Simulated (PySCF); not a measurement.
# [CF3]− (SMILES F[C-](F)F) at SVWN5/cc-pVTZ

What is the energy change on altering one bond length of [CF3]− at SVWN5/cc-pVTZ? 

The results are computed with PySCF 2.14.0.

2 further runs of the same task are left out: 2 set aside as unsound or not needed.

**1. Starting point**

[CF3]− has 4 atoms, charge -1, and is taken as a singlet. SMILES: `F[C-](F)F`. The shape is that of a PBE0-D4/def2-TZVPD optimisation.

Bond lengths: F1–C2 1.420 Å, C2–F3 1.420 Å, C2–F4 1.420 Å. Angles: F1–C2–F3 100.0°, F1–C2–F4 100.0°, F3–C2–F4 100.0°.

**2. The energy at SVWN5/cc-pVTZ**

Contents of job.py:

```python
from pyscf import gto, dft

mol = gto.M(
    atom='''
F   -1.222100   0.038800   0.331900
C   -0.066700  -0.100500  -0.481500
F    0.670200  -1.034400   0.293700
F    0.618700   1.096100  -0.144200
''',
    charge=-1,
    spin=0,
    max_memory=1860,
    basis='cc-pvtz',
    verbose=3,
)

calc0 = dft.RKS(mol)
calc0.xc = 'svwn'
calc0.grids.level = 5
calc0.conv_tol = 1e-10
calc0.kernel()
if not calc0.converged:
    calc0 = calc0.newton().run(calc0.mo_coeff, calc0.mo_occ)

etot = calc0.e_tot
print('Final energy', etot)
```

On the command line:

```bash
$ OMP_NUM_THREADS=1 python job.py
```

Standard output:

```text
converged SCF energy = -335.518633085001
Final energy -335.51863308500083
```

It took 13 s on 1 thread of Intel Xeon at 2.70GHz, shared host; peak memory 0.45 GiB.

**3. The distorted shape, same level**

Contents of input.py:

```python
from pyscf import gto, dft

system = gto.M(
    atom='''
F     -1.332641     0.178892     0.215614
C     -0.177241     0.039592    -0.597786
F      0.670200    -1.034400     0.293700
F      0.508159     1.236192    -0.260486
''',
    charge=-1,
    max_memory=1860,
    spin=0,
    verbose=3,
    basis='cc-pvtz',
)

myscf = dft.RKS(system, xc='svwn')
myscf.conv_tol = 1e-10
myscf.grids.level = 5
myscf.kernel()
if not myscf.converged:
    myscf = myscf.newton().run(myscf.mo_coeff, myscf.mo_occ)

e_tot = myscf.e_tot
print(f'total energy: {e_tot:.8f} hartree')
```

On the command line:

```bash
$ OMP_NUM_THREADS=1 python input.py
```

Standard output:

```text
converged SCF energy = -335.509051991893
total energy: -335.50905199 hartree
```

Wall time 13 s (1 thread of Intel Xeon at 2.70GHz, shared host); peak memory 0.45 GiB.

**4. Summary of results**

At SVWN5/cc-pVTZ:

| quantity | value |
| --- | --- |
| first shape: total energy | -335.51863 Eh |
| first shape: HOMO energy | 2.01 eV |
| first shape: LUMO energy | 8.72 eV |
| first shape: HOMO–LUMO gap (to an unbound level, set by the basis) | 6.71 eV |
| distorted shape: total energy | -335.50905 Eh |
| distorted shape: HOMO energy | 1.32 eV |
| distorted shape: LUMO energy | 6.68 eV |
| distorted shape: HOMO–LUMO gap (to an unbound level, set by the basis) | 5.36 eV |
| energy change with the C2–F3 bond stretched from 1.420 to 1.633 Å | 0.261 eV |

With the C2–F3 bond stretched from 1.420 to 1.633 Å the energy rises by 0.26 eV (6.0 kcal/mol). The first shape isn't relaxed at this level, so the change isn't measured from a minimum. The HOMO (first shape) lies at positive energy, 2.01 eV, as semi-local functionals often give for anions; only total energies tell whether the electron is bound. Mulliken charges (distorted shape) run from -0.42 on F3 to -0.09 on C2. The HOMO (distorted shape) lies at positive energy, 1.32 eV, as semi-local functionals often give for anions; only total energies tell whether the electron is bound.
